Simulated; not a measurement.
Method: frozen-core CCSD(T)/cc-pVTZ // B3LYP-D3(BJ)/def2-TZVP. S₂ is run here as a closed-shell singlet on a restricted reference. This is an excited state: the ground state of S₂, like that of O₂, is a triplet.

Input:
```yaml
crystal:
  periodic: [false, false, false]
  atoms:
    - { symbol: S, position_ang: [0.952763, -0.000005, -0.000003] }
    - { symbol: S, position_ang: [-0.952763, 0.000005, 0.000003] }
basis:
  gaussian: { orbitals: cc-pVTZ }
correlation:
  method: ccsd_t
```

Output:

```
WARN dft: RAYON_NUM_THREADS=2 ignored (pool sized by the plan → 2); use --threads N
Functional definition: HF
395 factors; integrals over basis functions are off by at most 1.1e-3 eV
mean field evaluation 1: about -21633.8069 eV, gradient 9.4e0 eV
mean field evaluation 2: about -21633.8123 eV, gradient 9.5e0 eV
mean field evaluation 4: about -21634.1773 eV, gradient 1.1e0 eV
mean field evaluation 8: about -21634.1834 eV, gradient 5.6e-4 eV
mean field evaluation 16: about -21633.3448 eV, gradient 1.3e1 eV
mean field evaluation 32: about -21634.1923 eV, gradient 1.3e0 eV
mean field -21634.18339397 eV, -795.0415755522 hartree, gradient 2.9e-6 eV, S^2 0.000000; 2 other end points of the search recorded, 0 dependent functions left out; unrestricted orbitals would lower it
mean field evaluation 64: about -21635.3353 eV, gradient 9.2e-3 eV
unrestricted determinant -21635.33528935 eV, -795.0839069266 hartree, S^2 1.0519
10 core orbitals not correlated
reference -21634.18339397 eV, -795.0415755522 hartree; 6, 6 occupied and 52, 52 virtual orbitals, 395 factors
second order -9.16805591 eV of doubles, -0.00000000 eV of singles
cycle   1  -9.48391968 eV  change   -3.2e-1 eV  update   8.5e-2
cycle   2  -9.81024591 eV  change   -3.3e-1 eV  update   3.1e-2
cycle   3  -9.88254194 eV  change   -7.2e-2 eV  update   1.5e-2
cycle   4  -9.88167506 eV  change    8.7e-4 eV  update   6.3e-3
cycle   5  -9.88462597 eV  change   -3.0e-3 eV  update   3.4e-3
cycle   6  -9.88483926 eV  change   -2.1e-4 eV  update   1.7e-3
cycle   7  -9.88515953 eV  change   -3.2e-4 eV  update   5.3e-4
cycle   8  -9.88517656 eV  change   -1.7e-5 eV  update   1.3e-4
cycle   9  -9.88510545 eV  change    7.1e-5 eV  update   3.0e-5
cycle  10  -9.88511813 eV  change   -1.3e-5 eV  update   7.5e-6
perturbative correction -0.59672394 eV, -0.0219292003 hartree
Total energy: -21644.66523603 eV, -795.4267761432 hartree
```
